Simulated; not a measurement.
# Worked example: the barrier

An elementary step of C₂H₆O₂, closed shell (C₂H₄O (CC=O) + H₂O → C₂H₄O (C=CO) + H₂O; bonds formed: H1–O7, O5–H6; bonds broken: H1–C2, H6–O7). “Start” is the structure reached by relaxing down from the saddle towards the reactants; PBE0-D4/def2-TZVP structures. The saddle:

```json
{"atom": "H1", "x (Å)": "-0.4405", "y (Å)": "-0.8142", "z (Å)": "0.1921"}
{"atom": "C2", "x (Å)": "0.9098", "y (Å)": "-0.5319", "z (Å)": "-0.2753"}
{"atom": "C3", "x (Å)": "0.7619", "y (Å)": "0.8309", "z (Å)": "0.0079"}
{"atom": "H4", "x (Å)": "1.5547", "y (Å)": "1.3676", "z (Å)": "0.5471"}
{"atom": "O5", "x (Å)": "-0.3094", "y (Å)": "1.4740", "z (Å)": "-0.1978"}
{"atom": "H6", "x (Å)": "-1.1932", "y (Å)": "0.5477", "z (Å)": "-0.1445"}
{"atom": "O7", "x (Å)": "-1.6060", "y (Å)": "-0.5033", "z (Å)": "0.0987"}
{"atom": "H8", "x (Å)": "1.8260", "y (Å)": "-1.0127", "z (Å)": "0.0437"}
{"atom": "H9", "x (Å)": "0.5264", "y (Å)": "-0.8794", "z (Å)": "-1.2345"}
{"atom": "H10", "x (Å)": "-2.0297", "y (Å)": "-0.4787", "z (Å)": "0.9626"}
```

Program: an electronic-structure code. Basis: def2-TZVPP and def2-QZVPP. Cores are frozen in the correlated methods.

Energies in eV:

| quantity | saddle | start |
| --- | --- | --- |
| Hartree–Fock, triple zeta (X = 3) | -6230.04506 | -6232.76161 |
| Hartree–Fock, quadruple zeta (X = 4) | -6230.33175 | -6233.06646 |
| MP2 correlation, X = 3 | -23.53890 | -22.57973 |
| MP2 correlation, X = 4 | -25.22077 | -24.26054 |
| CCSD(T) correlation, X = 3 | -24.98970 | -24.15203 |

Task: Work out the barrier at the basis limit: extrapolate Hartree–Fock as E(X) = E∞ + A exp(−7.88 √X) and the MP2 correlation as E(X) = E∞ + B X^−2.97 (the exponents that Neese and Valeev fitted for def2-TZVPP and QZVPP), then add CCSD(T) − MP2 in triple zeta.

Result: Each step is linear, so take the differences first (saddle − start): Hartree–Fock 2.71655 (X = 3) and 2.73471 (X = 4); MP2 correlation -0.95917 and -0.96023; CCSD(T) correlation -0.83767.
Two points give E∞ = E(4) + w [E(4) − E(3)], with w = 1/(exp(7.88 (2 − √3)) − 1) = 0.1377 for Hartree–Fock and w = 1/((4/3)^2.97 − 1) = 0.7407 for the correlation.
Hartree–Fock: 2.73471 + 0.1377 × 0.01816 = 2.7372 eV.
MP2 correlation: -0.96023 + 0.7407 × (-0.00106) = -0.9610 eV.
CCSD(T) − MP2: -0.83767 − (-0.95917) = 0.1215 eV.
Sum: 2.7372 + (-0.9610) + 0.1215 = 1.8977 eV, or 43.76 kcal/mol. Plain CCSD(T) in triple zeta gives 1.8789 eV, so the larger basis shifts the result by 0.0188 eV.

No T1 diagnostic of these runs exceeds 0.017.

For scale, one of the runs: CCSD(T)/def2-TZVPP, 208 basis functions (an equivalent command: `dft run in.yaml --threads 4`). Hardware: 4 CPU threads, shared host. Wall time 42 s; peak host memory 3.1 GiB.
